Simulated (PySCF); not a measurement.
# doublet [C5H12]+: levels of theory compared

Wanted: a comparison of 6 runs (U-revPBE/6-31G*, UBHLYP/6-31G*, UBLYP/6-31G*, UM06-L/6-31G*, UPBE/6-31G*, UPBE0/6-31G*) of doublet [C5H12]+. Input form: a Python script.

The calculation is run with PySCF 2.14.0.

2 further runs of the same task are left out: 2 set aside as unsound or not needed.

### Step 1. The molecule

The species is [C5H12]+ (17 atoms), meant as a doublet with charge +1. As SMILES of the parent species, `CCC(C)C`. The shape is that of a GFN2-xTB optimisation. This is one conformer, not always the lowest. That shape belongs to the parent species and isn't relaxed for this state.

Bond lengths: C1–C2 1.524 Å, C2–C3 1.533 Å, C3–C4 1.528 Å, C3–C5 1.527 Å, C1–H6 1.087 Å, C1–H7 1.088 Å, C1–H8 1.088 Å, C2–H9 1.093 Å, C2–H10 1.093 Å, C3–H11 1.096 Å, C4–H12 1.088 Å, C4–H13 1.088 Å, C4–H14 1.088 Å, C5–H15 1.087 Å, C5–H16 1.088 Å, C5–H17 1.088 Å. Some angles: C1–C2–C3 113.6°, C2–C3–C4 109.9°, C2–C3–C5 111.8°, C4–C3–C5 109.8°, C1–C2–H9 109.4°, C1–C2–H10 108.6°, C3–C2–H9 109.1°, C3–C2–H10 108.4°, C2–C1–H6 111.2°, C2–C1–H7 110.2°.

### Step 2. The energy at U-revPBE/6-31G(d) (spherical functions) (run 1)

job.py

```python
from pyscf import gto, dft

mol = gto.M(
    atom='''
C       -0.081870       1.474040      -1.463090
C        0.686410       0.415750      -0.679920
C       -0.215160      -0.539830       0.109520
C        0.617910      -1.682940       0.687130
C       -0.955980       0.179540       1.233980
H       -0.604460       2.154930      -0.796530
H        0.601930       2.059310      -2.074170
H       -0.812440       1.006350      -2.120170
H        1.378170       0.905300       0.009850
H        1.283060      -0.172560      -1.381640
H       -0.954950      -0.963620      -0.579850
H       -0.014510      -2.382990       1.228540
H        1.366650      -1.295210       1.375030
H        1.129300      -2.225990      -0.104720
H       -1.624350       0.940480       0.840150
H       -0.247990       0.655850       1.909420
H       -1.551720      -0.528410       1.806460
''',
    charge=1,
    max_memory=1860,
    verbose=3,
    spin=1,
    basis='6-31g*',
)

mf = dft.UKS(mol, xc='revpbe')
mf.grids.level = 5
mf.conv_tol = 1e-10
mf.kernel()
if not mf.converged:
    mf = mf.newton().run(mf.mo_coeff, mf.mo_occ)

e_final = mf.e_tot
print('E = %.10f Eh' % e_final)
```

The run is started by

```sh
$ OMP_NUM_THREADS=1 python job.py
```

Standard output:

```text
WARN: HOMO -0.363380618407207 >= LUMO -0.363380618407208

converged SCF energy = -197.314261141087  <S^2> = 0.75095572  2S+1 = 2.0009555
E = -197.3142611411 Eh
```

It took 1.7 min on 1 thread of Arm Neoverse V2, shared host; peak memory 0.51 GiB.

### Step 3. The energy at UBHLYP/6-31G(d) (spherical functions) (run 2)

job.py

```python
from pyscf import gto, dft

mol = gto.M(
    atom='''
C     -0.154712     2.785532    -2.764839
C      1.297127     0.785654    -1.284863
C     -0.406593    -1.020131     0.206963
C      1.167681    -3.180296     1.298488
C     -1.806540     0.339281     2.331884
H     -1.142264     4.072228    -1.505224
H      1.137483     3.891532    -3.919613
H     -1.535289     1.901726    -4.006541
H      2.604364     1.710769     0.018614
H      2.424632    -0.326091    -2.610921
H     -1.804594    -1.820978    -1.095758
H     -0.027420    -4.503198     2.321604
H      2.582594    -2.447592     2.598430
H      2.134068    -4.206511    -0.197892
H     -3.069577     1.777250     1.587653
H     -0.468633     1.239377     3.608281
H     -2.932326    -0.998550     3.413715
''',
    charge=1,
    max_memory=1860,
    verbose=3,
    unit='bohr',
    basis='6-31g*',
    spin=1,
)

mf = dft.UKS(mol)
mf.xc = 'bhandhlyp'
mf.conv_tol = 1e-10
mf.grids.level = 5
mf.kernel()
if not mf.converged:
    mf = mf.newton().run(mf.mo_coeff, mf.mo_occ)

etot = mf.e_tot
print(f'total energy: {etot:.8f} hartree')
```

The run is started by

```sh
$ OMP_NUM_THREADS=1 python job.py
```

Standard output:

```text
WARN: HOMO -0.364965713733745 >= LUMO -0.364965713733744

converged SCF energy = -197.228298478799  <S^2> = 0.75551326  2S+1 = 2.0055057
total energy: -197.22829848 hartree
```

Run time: 2.2 min. Hardware: 1 thread of Arm Neoverse V2, shared host; peak memory 0.51 GiB.

Runs 3 to 5 aren't shown in full; the table further down has their settings and results.

### Step 4. A single-point energy at UPBE0/6-31G(d) (spherical functions) (run 6)

run.py

```python
from pyscf import gto, dft

mol = gto.Mole()
mol.atom = '''
C     -0.154712     2.785532    -2.764839
C      1.297127     0.785654    -1.284863
C     -0.406593    -1.020131     0.206963
C      1.167681    -3.180296     1.298488
C     -1.806540     0.339281     2.331884
H     -1.142264     4.072228    -1.505224
H      1.137483     3.891532    -3.919613
H     -1.535289     1.901726    -4.006541
H      2.604364     1.710769     0.018614
H      2.424632    -0.326091    -2.610921
H     -1.804594    -1.820978    -1.095758
H     -0.027420    -4.503198     2.321604
H      2.582594    -2.447592     2.598430
H      2.134068    -4.206511    -0.197892
H     -3.069577     1.777250     1.587653
H     -0.468633     1.239377     3.608281
H     -2.932326    -0.998550     3.413715
'''
mol.charge = 1
mol.spin = 1
mol.verbose = 3
mol.basis = '6-31g*'
mol.unit = 'bohr'
mol.max_memory = 1860
mol.build()

mf = dft.UKS(mol, xc='pbe0')
mf.grids.level = 5
mf.conv_tol = 1e-10
mf.kernel()
if not mf.converged:
    mf = mf.newton().run(mf.mo_coeff, mf.mo_occ)

etot = mf.e_tot
print(f'total energy: {etot:.8f} hartree')
```

The run is started by

```sh
$ OMP_NUM_THREADS=1 python run.py
```

Standard output:

```text
WARN: HOMO -0.36794264919663 >= LUMO -0.367942649196629

converged SCF energy = -197.119512279651  <S^2> = 0.75273956  2S+1 = 2.0027377
total energy: -197.11951228 hartree
```

Wall time 2.3 min (1 thread of Arm Neoverse V2, shared host); peak memory 0.51 GiB.

### Step 5. The series

```tsv
run	level	energy (Eh)	HOMO energy (eV)	LUMO energy (eV)	⟨S²⟩	wall time
1	U-revPBE/6-31G* (spherical functions)	-197.314261	-13.23	-13.15	0.751	1.7 min
2	UBHLYP/6-31G* (spherical functions)	-197.228298	-16.14	-11.83	0.756	2.2 min
3	UBLYP/6-31G* (spherical functions)	-197.241008	-13.15	-13.06	0.751	1.7 min
4	UM06-L/6-31G* (spherical functions)	-197.338808	-13.56	-13.33	0.752	3.5 min
5	UPBE/6-31G* (spherical functions)	-197.085272	-13.24	-13.18	0.751	1.7 min
6	UPBE0/6-31G* (spherical functions)	-197.119512	-14.73	-12.71	0.753	2.3 min
```

### Step 6. Outcome

| quantity | value |
| --- | --- |
| run 6: total energy | -197.11951 Eh |
| run 6: HOMO energy (highest over α and β) | -14.73 eV |
| run 6: LUMO energy (lowest over α and β) | -12.71 eV |
| run 6: ⟨S²⟩ | 0.753 |

Totals of different functionals can't be ranked against each other. All runs together took 13 min, the longest 3.5 min.
